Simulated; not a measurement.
**How the smallest direct gap on the k points sampled of zinc-blende AlAs moves with the method**

No measured value is used here.

```json
[
 {"level (code)": "PBE+SOC", "value (eV)": "1.96", "cell (Å³/atom)": "22.68"},
 {"level (code)": "PBE-D3(BJ)", "value (eV)": "2.04", "cell (Å³/atom)": "22.72"},
 {"level (code)": "dielectric-dependent PBE hybrid", "value (eV)": "2.68", "cell (Å³/atom)": "22.68"},
 {"level (code)": "Hartree–Fock", "value (eV)": "9.07", "cell (Å³/atom)": "22.68"}
]
```

At these levels the smallest gap is indirect and lower: PBE+SOC 1.35, PBE-D3(BJ) 1.45, dielectric-dependent PBE hybrid 1.98, Hartree–Fock 7.36 eV. Computed values are for a static lattice. Spin–orbit coupling is included only where a level's name says +SOC; with heavier elements it mostly lowers gaps and can invert bands.  The dielectric-dependent PBE hybrid took an exact-exchange fraction of 0.108 (1/ε∞ as computed). Values are at the measured cell; PBE-D3(BJ) at the level's own equilibrium cell. Cutoffs and k meshes differ between the levels. The program's density-functional and Hartree–Fock values are scalar-relativistic unless marked +SOC, with PAW data made under PBE.

The program is a first-principles code.
